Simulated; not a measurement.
**C4H8 (SMILES C=CCC) at RPA@PBE0/6-31G(d) (spherical functions)**

What is the energy change on altering one bond length of C4H8 at RPA@PBE0/6-31G* (spherical functions)? 

The results are computed with an electronic-structure code.

### 1 Starting point

C4H8 has 12 atoms, charge 0, and is taken as a singlet. SMILES: `C=CCC`. The coordinates come from a PBE0-D4/def2-TZVP relaxation.

Bond lengths: C1–C2 1.325 Å, C2–C3 1.492 Å, C3–C4 1.525 Å, C1–H5 1.086 Å, C1–H6 1.084 Å, C2–H7 1.090 Å, C3–H8 1.094 Å, C3–H9 1.097 Å, C4–H10 1.093 Å, C4–H11 1.092 Å, C4–H12 1.092 Å. Some angles: C1–C2–C3 125.3°, C2–C3–C4 112.5°, C1–C2–H7 118.9°, C3–C2–H7 115.8°, C2–C1–H5 121.3°, C2–C1–H6 121.7°, C2–C3–H8 109.5°, C2–C3–H9 109.0°, C4–C3–H8 110.2°, C4–C3–H9 108.9°.

### 2 A single-point energy at RPA@PBE0/6-31G(d) (spherical functions)

job.yaml

```yaml
basis:
  gaussian:
    orbitals: 6-31G_st_-spherical.json
crystal:
  periodic: [false, false, false]
  atoms:
    - {symbol: C, position_ang: [-0.102800, 1.905000, 0.560800]}
    - {symbol: C, position_ang: [0.327700, 0.889700, -0.174300]}
    - {symbol: C, position_ang: [-0.446000, -0.352500, -0.465500]}
    - {symbol: C, position_ang: [0.258200, -1.608200, 0.036200]}
    - {symbol: H, position_ang: [-1.092900, 1.899200, 1.007100]}
    - {symbol: H, position_ang: [0.512900, 2.778300, 0.742300]}
    - {symbol: H, position_ang: [1.330000, 0.935100, -0.599700]}
    - {symbol: H, position_ang: [-1.442300, -0.274800, -0.019600]}
    - {symbol: H, position_ang: [-0.593000, -0.436900, -1.549400]}
    - {symbol: H, position_ang: [1.253200, -1.704600, -0.406500]}
    - {symbol: H, position_ang: [0.380200, -1.579000, 1.121300]}
    - {symbol: H, position_ang: [-0.308300, -2.506700, -0.218800]}
hamiltonian:
  xc: pbe0
correlation:
  method: rpa
  frozen_orbitals: {C: 1, H: 0}
accuracy: high
```

The basis set 6-31G* is read from a file made from the Basis Set Exchange's data (not shown).

On the command line:

```console
$ dft run job.yaml --threads 1 --pin off --max-ram 3480MiB --events-out events.jsonl --progress --plain --runs-dir runs
```

Log:

```text
Warning: RAYON_NUM_THREADS=1 ignored (pool sized by the plan → 1); use --threads N
Functional definition: PBE0
  name "PBE0"
  parameter a = 0.25
  parameter kappa = 0.804
  parameter beta = 0.06672455060314922
  exchange = (1 - a)*pbe_x(kappa = kappa, mu = beta*pi^2/3) + a*exact_x
  correlation = pbe_c(beta = beta)
1830 factors; integrals over basis functions are off by at most 3.2e-9 eV
mean field evaluation 1: about -4267.0801 eV, gradient 4.6e1 eV
mean field evaluation 2: about -4267.0661 eV, gradient 4.6e1 eV
mean field evaluation 4: about -4272.5126 eV, gradient 3.9e0 eV
mean field evaluation 8: about -4272.5501 eV, gradient 1.1e-1 eV
mean field evaluation 16: about -4272.5501 eV, gradient 1.1e-6 eV
mean field -4272.55009665 eV, -157.0133200135 hartree, gradient 3.8e-8 eV, S^2 0.000000; 0 other end points of the search recorded, 0 dependent functions left out
4 core orbitals not correlated: weight in the atoms' cores, before any rotation towards them, 1.000 or more for the frozen orbitals, at most 0.000 for the correlated occupied ones
reference -4247.46204212 eV, -156.0913510149 hartree; 12, 12 occupied and 56, 56 virtual orbitals, 1830 factors
Total energy: -4268.30459963 eV, -156.8573008755 hartree
```

Wall time 9.9 s (1 thread of Intel Xeon Platinum 8488C (Sapphire Rapids), shared host); peak memory 0.29 GiB.

### 3 The distorted shape, same level

run.yaml

```yaml
crystal:
  periodic: [false, false, false]
  atoms:
    - {symbol: C, position_ang: [0.196107, 1.881689, 0.427022]}
    - {symbol: C, position_ang: [0.626607, 0.866389, -0.308078]}
    - {symbol: C, position_ang: [-0.147093, -0.375811, -0.599278]}
    - {symbol: C, position_ang: [0.557107, -1.631511, -0.097578]}
    - {symbol: H, position_ang: [-0.793993, 1.875889, 0.873322]}
    - {symbol: H, position_ang: [0.811807, 2.754989, 0.608522]}
    - {symbol: H, position_ang: [1.628907, 0.911789, -0.733478]}
    - {symbol: H, position_ang: [-1.442300, -0.274800, -0.019600]}
    - {symbol: H, position_ang: [-0.294093, -0.460211, -1.683178]}
    - {symbol: H, position_ang: [1.552107, -1.727911, -0.540278]}
    - {symbol: H, position_ang: [0.679107, -1.602311, 0.987522]}
    - {symbol: H, position_ang: [-0.009393, -2.530011, -0.352578]}
basis:
  gaussian: {orbitals: 6-31G_st_-spherical.json}
accuracy: high
correlation: {method: rpa, frozen_orbitals: {C: 1, H: 0}}
total_charge: 0
hamiltonian: {xc: {name: PBE0}}
```

The basis set 6-31G* is read from a file made from the Basis Set Exchange's data (not shown).

On the command line:

```console
$ dft run run.yaml --threads 1 --pin off --max-ram 3480MiB --events-out events.jsonl --progress --plain --runs-dir runs
```

Log, cut to the lines that bear on the results:

```text
Warning: RAYON_NUM_THREADS=1 ignored (pool sized by the plan → 1); use --threads N
Functional definition: PBE0
  name "PBE0"
[...]
1832 factors; integrals over basis functions are off by at most 3.3e-9 eV
[...]
mean field -4271.56523247 eV, -156.9771269224 hartree, gradient 6.6e-8 eV, S^2 0.000000; 0 other end points of the search recorded, 0 dependent functions left out
4 core orbitals not correlated: weight in the atoms' cores, before any rotation towards them, 1.000 or more for the frozen orbitals, at most 0.000 for the correlated occupied ones
reference -4246.30625026 eV, -156.0488764473 hartree; 12, 12 occupied and 56, 56 virtual orbitals, 1832 factors
Total energy: -4267.35325119 eV, -156.8223394652 hartree
```

Wall time 11 s (1 thread of Intel Xeon Platinum 8488C (Sapphire Rapids), shared host); peak memory 0.28 GiB.

### 4 Summary of results

Level: RPA@PBE0/6-31G* (spherical functions), 4 core orbitals frozen.

| quantity | value |
| --- | --- |
| first shape: total energy | -156.85730 Eh |
| first shape: RPA correlation energy (valence) | -765.9 mEh |
| distorted shape: total energy | -156.82234 Eh |
| distorted shape: RPA correlation energy (valence) | -773.5 mEh |
| energy change with the C3–H8 bond stretched from 1.094 to 1.423 Å | 0.951 eV |

With the C3–H8 bond stretched from 1.094 to 1.423 Å the energy rises by 0.95 eV (91.8 kJ/mol). The first shape isn't relaxed at this level, so the change isn't measured from a minimum.
